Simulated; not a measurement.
**Nudged elastic band run: BClFH3**

input.yaml

```yaml
crystal:
  periodic: [false, false, false]
  atoms:
    - { symbol: B, position_ang: [0.076183, 0.108497, -0.620278] }
    - { symbol: Cl, position_ang: [0.946234, -1.38911, -0.111167] }
    - { symbol: H, position_ang: [0.754964, 1.08902, -0.762092] }
    - { symbol: H, position_ang: [-0.975963, -0.056996, -1.175149] }
    - { symbol: H, position_ang: [-0.195089, -0.253621, 1.521116] }
    - { symbol: F, position_ang: [-0.60633, 0.50211, 1.14767] }
magnetization:
  spin_polarized: true
basis:
  gaussian: { orbitals: def2-SVP }
hamiltonian:
  xc: pbe0
  dispersion: d4
neb:
  order_check: false
  images: 5
  f_tol: 0.03
  max_iterations: 60
  final_atoms:
    - { symbol: B, position_ang: [-0.30842631, 0.67264239, -0.57479193] }
    - { symbol: Cl, position_ang: [0.96382804, -1.65509549, 0.55212841] }
    - { symbol: H, position_ang: [0.74414096, 1.17275237, -0.89333194] }
    - { symbol: H, position_ang: [-1.00456862, 0.01529132, -1.31152456] }
    - { symbol: H, position_ang: [0.39284349, -1.1676982, 1.59866472] }
    - { symbol: F, position_ang: [-0.78781855, 0.96200762, 0.62895529] }
  initial_path:
    images:
      - { positions_ang: [[0.076183, 0.108497, -0.620278], [0.946234, -1.38911, -0.111167], [0.754964, 1.08902, -0.762092], [-0.975963, -0.056996, -1.175149], [-0.195089, -0.253621, 1.521116], [-0.60633, 0.50211, 1.14767]] }
      - { positions_ang: [[0.02742281, 0.17192092, -0.59238157], [0.94119798, -1.41902796, -0.00759465], [0.74391497, 1.09602611, -0.76941613], [-0.97603042, -0.04268233, -1.18020472], [-0.12970234, -0.32226592, 1.43960705], [-0.606804, 0.51592918, 1.11009002]] }
      - { positions_ang: [[-0.02133739, 0.23534484, -0.56448514], [0.93616195, -1.44894593, 0.0959777], [0.73286595, 1.10303221, -0.77674026], [-0.97609784, -0.02836866, -1.18526044], [-0.06431568, -0.39091083, 1.35809811], [-0.60727799, 0.52974837, 1.07251004]] }
      - { positions_ang: [[-0.07009758, 0.29876876, -0.53658871], [0.93112593, -1.47886389, 0.19955005], [0.72181692, 1.11003832, -0.78406439], [-0.97616526, -0.01405499, -1.19031616], [0.00107099, -0.45955575, 1.27658916], [-0.60775199, 0.54356755, 1.03493005]] }
      - { positions_ang: [[-0.14954049, 0.4233933, -0.54932312], [0.94202663, -1.53760776, 0.31707617], [0.72925826, 1.130943, -0.8204869], [-0.98563304, -0.00427289, -1.23071896], [0.13166182, -0.69560323, 1.38394768], [-0.66777418, 0.68304757, 0.89960513]] }
      - { positions_ang: [[-0.2289834, 0.54801785, -0.56205752], [0.95292733, -1.59635162, 0.43460229], [0.73669961, 1.15184769, -0.85690942], [-0.99510083, 0.00550921, -1.27112176], [0.26225266, -0.93165072, 1.4913062], [-0.72779637, 0.8225276, 0.76428021]] }
      - { positions_ang: [[-0.30842631, 0.67264239, -0.57479193], [0.96382804, -1.65509549, 0.55212841], [0.74414096, 1.17275237, -0.89333194], [-1.00456862, 0.01529132, -1.31152456], [0.39284349, -1.1676982, 1.59866472], [-0.78781855, 0.96200762, 0.62895529]] }
```

Run as:

```bash
$ dft run input.yaml --threads 2 --pin off --max-ram 3072MiB --backend cpu --events-out ev --progress --plain --runs-dir out
```

Output, in part (warnings, iteration lines, the closing report on the highest movable image, with atoms numbered from 0):

```
NEB end point (image 0): max|allowed force component| = 1.147e-2 eV/Å (the criterion of neb.relax_end_points is 1.000e-2)
NEB end point (image 6): max|allowed force component| = 8.091e-3 eV/Å (the criterion of neb.relax_end_points is 1.000e-2)
NEB iter   1: max|band force component| = 3.873e0 eV/Å  barrier→ = 0.8651 eV  barrier← = 1.3175 eV  Δτ_max = 0.1939 Å  (183 SCF iters)
NEB iter   2: max|band force component| = 2.670e0 eV/Å  barrier→ = 0.5907 eV  barrier← = 1.0431 eV  Δτ_max = 0.2000 Å  (143 SCF iters)
NEB iter   3: max|band force component| = 6.862e0 eV/Å  barrier→ = 0.6432 eV  barrier← = 1.0956 eV  Δτ_max = 0.0989 Å  (157 SCF iters)
NEB iter   4: max|band force component| = 1.791e0 eV/Å  barrier→ = 0.4282 eV  barrier← = 0.8806 eV  Δτ_max = 0.1107 Å  (147 SCF iters)
NEB iter   5: max|band force component| = 6.356e-1 eV/Å  barrier→ = 0.3251 eV  barrier← = 0.7775 eV  Δτ_max = 0.0647 Å  (146 SCF iters)
NEB iter   6: max|band force component| = 3.490e-1 eV/Å  barrier→ = 0.2978 eV  barrier← = 0.7502 eV  CI = image 2  Δτ_max = 0.0263 Å  (150 SCF iters)
NEB iter   7: max|band force component| = 1.700e-1 eV/Å  barrier→ = 0.2940 eV  barrier← = 0.7464 eV  CI = image 2  Δτ_max = 0.0107 Å  (138 SCF iters)
NEB iter   8: max|band force component| = 8.613e-2 eV/Å  barrier→ = 0.2914 eV  barrier← = 0.7438 eV  CI = image 2  Δτ_max = 0.0049 Å  (128 SCF iters)
NEB iter   9: max|band force component| = 4.257e-2 eV/Å  barrier→ = 0.2911 eV  barrier← = 0.7434 eV  CI = image 2  Δτ_max = 0.0019 Å  (111 SCF iters)
NEB iter  10: max|band force component| = 9.881e-3 eV/Å  barrier→ = 0.2910 eV  barrier← = 0.7434 eV  CI = image 2  Δτ_max = 0.0000 Å  (237 SCF iters)
Total energy: -15950.53958946 eV, -586.1715182486 hartree
Atom 0 at    -0.085320     0.286426    -0.450596 Å, force     0.000287     0.002302     0.004166 eV/Å
Atom 1 at     0.854656    -1.372575     0.229268 Å, force    -0.002064     0.001977    -0.000657 eV/Å
Atom 2 at     0.749656     1.091667    -0.759696 Å, force    -0.000044     0.000160    -0.002859 eV/Å
Atom 3 at    -0.988770    -0.057352    -1.162442 Å, force     0.000567    -0.000754    -0.001576 eV/Å
Atom 4 at     0.044820    -0.474707     1.163648 Å, force    -0.001638     0.001061     0.002794 eV/Å
Atom 5 at    -0.575042     0.526441     0.979919 Å, force     0.002892    -0.004746    -0.001868 eV/Å
Dipole moment:     0.008752    -0.072709     0.169782 e Å
```

It converged. A vibrational analysis at the climbing image gives one clearly imaginary mode, 852i cm⁻¹: a first-order saddle point. The orbitals stay closed-shell, which can raise the energy where a bond breaks towards radicals; this wasn't checked here.

Final band (atoms are numbered from 1 in the order of the input):

```csv
image,path coordinate (Å),energy (kcal/mol),B1–Cl2 (Å),H5–F6 (Å),B1–F6 (Å)
0,0.00,0.0,1.81,0.94,1.94
1,0.35,1.8,1.87,0.98,1.72
2,0.70,6.7,2.02,1.19,1.53
3,1.04,-0.6,2.24,1.55,1.41
4,1.37,-7.7,2.53,1.90,1.35
5,1.70,-10.0,2.76,2.24,1.33
6,2.04,-10.4,2.88,2.62,1.33
```

The run took 49 s on 2 threads of Intel(R) Xeon(R) Platinum 8488C (Sapphire Rapids) (shared host), peak memory 0.16 GiB.
